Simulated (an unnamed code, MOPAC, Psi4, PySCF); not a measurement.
Species: acetic acid, C2H4O2, charge 0, multiplicity 1. SMILES: CC(=O)O
Coordinates optimised at B3LYP-D3(BJ)/def2-TZVP (unnamed code):
```
C
O 1 1.2025
O 1 1.3558 2 122.39
H 3 0.9701 1 106.86 2 -0.03
C 1 1.5012 2 126.08 3 -179.94
H 5 1.0858 1 109.58 2 -0.86
H 5 1.0907 6 110.18 1 120.98
H 5 1.0909 6 110.09 7 118.23
```
Charge 0, spin multiplicity 1.

Quantity: vertical ionisation energy to the doublet, in eV. Terms: 6-311+G** with 5d; PM7 with its own dispersion and hydrogen-bond terms; each state is the SCF solution reached for its charge and spin; open shells spin-unrestricted; 6-31G* and kin with 6d, 5d where marked; non-relativistic; valence correlation only; no spin-orbit coupling; no dispersion term unless named. Ab initio and DFT rows: single points at B3LYP-D3(BJ) geometries (unnamed code). Semi-empirical rows: differences of heats of formation at the shared geometry for vertical values.

| level | program | vertical ionisation energy to the doublet (eV) |
|---|---|---|
| PM3 | MOPAC | 10.80 |
| PM6 | MOPAC | 10.85 |
| PM7 | MOPAC | 10.79 |
| MNDO | MOPAC | 10.83 |
| HF/6-31G* | unnamed code | 9.42 |
| HF/6-311+G** | unnamed code | 9.51 |
| PBE/6-31G* | unnamed code | 10.31 |
| B3LYP/STO-3G | unnamed code | 8.02 |
| B3LYP/3-21G | unnamed code | 10.41 |
| B3LYP/6-31G* | unnamed code | 10.53 |
| M06-2X/6-31G* (5d) | PySCF | 10.78 |
| wB97X-D/6-31G* | Psi4 | 10.64 |
| MP2/6-31G* | unnamed code | 10.83 |
| wB97X-V/def2-TZVPD | unnamed code | 10.79 |

No value to compare with is used here. The 13 habitual levels span 8.02 (B3LYP/STO-3G) to 10.85 eV (PM6); wB97X-V/def2-TZVPD gives 10.79.

The levels are drawn from those run, B3LYP/6-31G* more often than the rest, none by its result; runs whose electronic state is in doubt are left out.
